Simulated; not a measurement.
**C4H12N2 (1,2-diamino-2-methylpropane) at CCSD/6-31G(d) (spherical functions)**

Aim: the vertical ionisation energy of C4H12N2 (1,2-diamino-2-methylpropane) at CCSD/6-31G* (spherical functions), from 2 runs. 

The results are computed with an electronic-structure code.

21 further runs of the same task are left out: 21 set aside as unsound or not needed. Runs told in other sessions of the task aren't counted.

**1. The system as given**

The species is C4H12N2 (18 atoms), meant as a singlet with charge 0. As SMILES, `CC(C)(N)CN`. Geometry: relaxed at PBE0-D4/def2-TZVP. This is one conformer, not always the lowest.

Some bond lengths: C1–C2 1.521 Å, C2–C3 1.526 Å, C2–N4 1.464 Å, C2–C5 1.539 Å, C5–N6 1.446 Å, C1–H7 1.091 Å, C1–H8 1.094 Å, C1–H9 1.093 Å, C3–H10 1.094 Å, C3–H11 1.094 Å, C3–H12 1.094 Å, N4–H13 1.014 Å, N4–H14 1.013 Å, C5–H15 1.098 Å, C5–H16 1.094 Å, N6–H17 1.012 Å. Some angles: C1–C2–C3 109.9°, C1–C2–N4 107.8°, C1–C2–C5 110.9°, C3–C2–N4 112.7°, C3–C2–C5 108.7°, N4–C2–C5 106.8°, C2–C5–N6 116.5°, C2–C1–H7 110.9°, C2–C1–H8 110.7°, C2–C1–H9 110.9°.

**2. A single-point energy at CCSD/6-31G(d) (spherical functions)**

The input, run.yaml:

```yaml
crystal:
  periodic: [false, false, false]
  atoms:
    - {symbol: C, position_ang: [0.301270, -1.355490, 0.576760]}
    - {symbol: C, position_ang: [0.161200, -0.068200, -0.220300]}
    - {symbol: C, position_ang: [1.533350, 0.400300, -0.697460]}
    - {symbol: N, position_ang: [-0.763140, -0.324680, -1.326430]}
    - {symbol: C, position_ang: [-0.469870, 1.043080, 0.637610]}
    - {symbol: N, position_ang: [-1.790700, 0.780650, 1.164300]}
    - {symbol: H, position_ang: [-0.674710, -1.717820, 0.904560]}
    - {symbol: H, position_ang: [0.762010, -2.139460, -0.031720]}
    - {symbol: H, position_ang: [0.933180, -1.203010, 1.455020]}
    - {symbol: H, position_ang: [2.209070, 0.588530, 0.142120]}
    - {symbol: H, position_ang: [1.998060, -0.351650, -1.341370]}
    - {symbol: H, position_ang: [1.446640, 1.328390, -1.270830]}
    - {symbol: H, position_ang: [-0.761280, 0.458290, -1.971340]}
    - {symbol: H, position_ang: [-0.469550, -1.138890, -1.853300]}
    - {symbol: H, position_ang: [-0.519110, 1.947970, 0.017280]}
    - {symbol: H, position_ang: [0.204060, 1.280450, 1.466690]}
    - {symbol: H, position_ang: [-1.747850, 0.108200, 1.919160]}
    - {symbol: H, position_ang: [-2.352570, 0.363330, 0.429290]}
basis:
  gaussian: {orbitals: 6-31G_st_-spherical.json}
magnetization: {spin_polarized: false}
correlation: {method: ccsd, frozen_orbitals: {C: 1, H: 0, "N": 1}}
accuracy: high
scf: {omitted_lower_state_checks: [cluster_reference, increment]}
```

The basis set 6-31G* is read from a file made from the Basis Set Exchange's data (not shown).

On the command line:

```
$ dft run run.yaml --threads 1 --pin off --max-ram 3480MiB --events-out events.jsonl --progress --plain --runs-dir runs
```

The log of the run:

```text
Warning: RAYON_NUM_THREADS=1 ignored (pool sized by the plan → 1); use --threads N
Functional definition: HF
  name "HF"
  exchange = exact_x
  correlation = 0
these checks for a lower state are left out or cut short: cluster_reference, increment
2838 factors; integrals over basis functions are off by at most 3.5e-9 eV
mean field evaluation 1: about -7270.4769 eV, gradient 4.0e1 eV
mean field evaluation 2: about -7270.4774 eV, gradient 4.0e1 eV
mean field evaluation 4: about -7274.6126 eV, gradient 4.1e0 eV
mean field evaluation 8: about -7274.6615 eV, gradient 1.5e-4 eV
mean field -7274.66148533 eV, -267.3388786433 hartree, gradient 2.5e-8 eV, S^2 0.000000; 0 other end points of the search recorded, 0 dependent functions left out
6 core orbitals not correlated: weight in the atoms' cores, before any rotation towards them, 1.000 or more for the frozen orbitals, at most 0.000 for the correlated occupied ones
reference -7274.66148533 eV, -267.3388786433 hartree; 19, 19 occupied and 83, 83 virtual orbitals, 2838 factors
second order -23.19331444 eV of doubles, -0.00000000 eV of singles
cycle   1  -24.28946905 eV  change    -1.1e0 eV  update   9.7e-2
cycle   2  -24.92986810 eV  change   -6.4e-1 eV  update   2.8e-2
cycle   3  -25.03604430 eV  change   -1.1e-1 eV  update   1.1e-2
cycle   4  -25.03964774 eV  change   -3.6e-3 eV  update   2.5e-3
cycle   5  -25.04102592 eV  change   -1.4e-3 eV  update   8.4e-4
cycle   6  -25.04117904 eV  change   -1.5e-4 eV  update   2.5e-4
cycle   7  -25.04107710 eV  change    1.0e-4 eV  update   1.0e-4
cycle   8  -25.04106407 eV  change    1.3e-5 eV  update   3.8e-5
cycle   9  -25.04105915 eV  change    4.9e-6 eV  update   1.4e-5
cycle  10  -25.04105100 eV  change    8.1e-6 eV  update   4.5e-6
cycle  11  -25.04105143 eV  change   -4.2e-7 eV  update   1.6e-6
cycle  12  -25.04105303 eV  change   -1.6e-6 eV  update   6.0e-7
cycle  13  -25.04105359 eV  change   -5.5e-7 eV  update   2.1e-7
cycle  14  -25.04105384 eV  change   -2.6e-7 eV  update   7.8e-8
cycle  15  -25.04105390 eV  change   -6.1e-8 eV  update   3.9e-8
cycle  16  -25.04105391 eV  change   -7.7e-9 eV  update   2.8e-8
cycle  17  -25.04105393 eV  change   -2.4e-8 eV  update   1.2e-7
cycle  18  -25.04105395 eV  change   -1.6e-8 eV  update   2.4e-8
cycle  19  -25.04105395 eV  change   -1.3e-9 eV  update   5.3e-9
cycle  20  -25.04105395 eV  change  -9.0e-10 eV  update   1.8e-9
Total energy: -7299.70253928 eV, -268.2591204025 hartree
Checks for a lower state left out: cluster_reference, increment
```

Run time: 53 s. Hardware: 1 thread of Arm Neoverse V2, shared host; peak memory 1.1 GiB.

**3. The doublet cation, same level**

Changes to run.yaml since step 2:

```diff
@@ -23,5 +23,6 @@
   gaussian: {orbitals: 6-31G_st_-spherical.json}
-magnetization: {spin_polarized: false}
-correlation: {method: ccsd, frozen_orbitals: {C: 1, H: 0, "N": 1}}
+total_charge: 1
 accuracy: high
 scf: {omitted_lower_state_checks: [cluster_reference, increment]}
+correlation: {method: ccsd, frozen_orbitals: {C: 1, H: 0, "N": 1}}
+magnetization: {spin_polarized: true, initial_magnetization: 1}
```

The basis set 6-31G* is read from a file made from the Basis Set Exchange's data (not shown).

On the command line:

```
$ dft run run.yaml --threads 1 --pin off --max-ram 3480MiB --events-out events.jsonl --progress --plain --runs-dir runs
```

The log of the run:

```text
Warning: RAYON_NUM_THREADS=1 ignored (pool sized by the plan → 1); use --threads N
[... 4 set-up lines as earlier in the session ...]
these checks for a lower state are left out or cut short: cluster_reference, increment
2838 factors; integrals over basis functions are off by at most 3.5e-9 eV
mean field evaluation 1: about -7260.8436 eV, gradient 3.2e1 eV
mean field evaluation 2: about -7260.8433 eV, gradient 3.2e1 eV
mean field evaluation 4: about -7266.3617 eV, gradient 4.4e0 eV
mean field evaluation 8: about -7266.9015 eV, gradient 5.2e-1 eV
mean field evaluation 16: about -7266.9081 eV, gradient 2.2e-8 eV
mean field -7266.90814088 eV, -267.0539484903 hartree, gradient 2.2e-8 eV, S^2 0.761551; 2 other end points of the search recorded, 0 dependent functions left out
6 core orbitals not correlated: weight in the atoms' cores, before any rotation towards them, 1.000 or more for the frozen orbitals, at most 0.000 for the correlated occupied ones
reference -7266.90814088 eV, -267.0539484903 hartree; 19, 18 occupied and 83, 84 virtual orbitals, 2838 factors
second order -22.23058924 eV of doubles, -0.00000000 eV of singles
cycle   1  -23.43729855 eV  change    -1.2e0 eV  update   1.1e-1
cycle   2  -24.11078938 eV  change   -6.7e-1 eV  update   3.5e-2
cycle   3  -24.24474680 eV  change   -1.3e-1 eV  update   2.7e-2
cycle   4  -24.27296510 eV  change   -2.8e-2 eV  update   1.7e-2
cycle   5  -24.27953009 eV  change   -6.6e-3 eV  update   1.3e-2
cycle   6  -24.28674465 eV  change   -7.2e-3 eV  update   7.5e-3
cycle   7  -24.28703242 eV  change   -2.9e-4 eV  update   5.4e-3
cycle   8  -24.29113455 eV  change   -4.1e-3 eV  update   4.7e-3
cycle   9  -24.29237787 eV  change   -1.2e-3 eV  update   3.9e-3
cycle  10  -24.29285505 eV  change   -4.8e-4 eV  update   3.0e-3
cycle  11  -24.29516600 eV  change   -2.3e-3 eV  update   1.9e-3
cycle  12  -24.29589025 eV  change   -7.2e-4 eV  update   7.1e-4
cycle  13  -24.29611971 eV  change   -2.3e-4 eV  update   3.6e-4
cycle  14  -24.29630806 eV  change   -1.9e-4 eV  update   1.8e-4
cycle  15  -24.29604663 eV  change    2.6e-4 eV  update   9.7e-5
cycle  16  -24.29606944 eV  change   -2.3e-5 eV  update   4.5e-5
cycle  17  -24.29605286 eV  change    1.7e-5 eV  update   2.6e-5
cycle  18  -24.29606759 eV  change   -1.5e-5 eV  update   1.1e-5
cycle  19  -24.29606616 eV  change    1.4e-6 eV  update   6.2e-6
cycle  20  -24.29606631 eV  change   -1.5e-7 eV  update   2.5e-6
cycle  21  -24.29606590 eV  change    4.0e-7 eV  update   1.6e-6
cycle  22  -24.29606679 eV  change   -8.9e-7 eV  update   9.5e-7
cycle  23  -24.29606692 eV  change   -1.3e-7 eV  update   5.1e-7
cycle  24  -24.29606688 eV  change    3.2e-8 eV  update   2.6e-7
cycle  25  -24.29606668 eV  change    2.0e-7 eV  update   1.3e-7
cycle  26  -24.29606659 eV  change    8.9e-8 eV  update   6.6e-8
cycle  27  -24.29606655 eV  change    4.5e-8 eV  update   4.5e-8
cycle  28  -24.29606654 eV  change    6.0e-9 eV  update   1.1e-7
cycle  29  -24.29606652 eV  change    2.0e-8 eV  update   2.6e-8
cycle  30  -24.29606652 eV  change    7.7e-9 eV  update   1.1e-8
cycle  31  -24.29606651 eV  change    1.2e-9 eV  update   6.8e-9
cycle  32  -24.29606652 eV  change   -2.3e-9 eV  update   3.9e-9
cycle  33  -24.29606652 eV  change   -1.4e-9 eV  update   2.0e-9
Total energy: -7291.20420740 eV, -267.9468124664 hartree
Checks for a lower state left out: cluster_reference, increment
```

It took 5 min on 1 thread of Arm Neoverse V2, shared host; peak memory 2.5 GiB.

**4. Results**

Level: CCSD/6-31G* (spherical functions), 6 core orbitals frozen.

| quantity | value |
| --- | --- |
| singlet C4H12N2: total energy | -268.25912 Eh |
| singlet C4H12N2: correlation energy (6 core orbitals frozen) | -920.2 mEh |
| singlet C4H12N2: T1 diagnostic | 0.008 |
| doublet cation: total energy | -267.94681 Eh |
| doublet cation: correlation energy (6 core orbitals frozen) | -892.9 mEh |
| doublet cation: ⟨S²⟩ of the reference determinant | 0.762 |
| doublet cation: T1 diagnostic | 0.026 |
| vertical ionisation energy (to the doublet cation) | 8.498 eV |

In words: The vertical ionisation energy comes to 8.50 eV (820 kJ/mol).
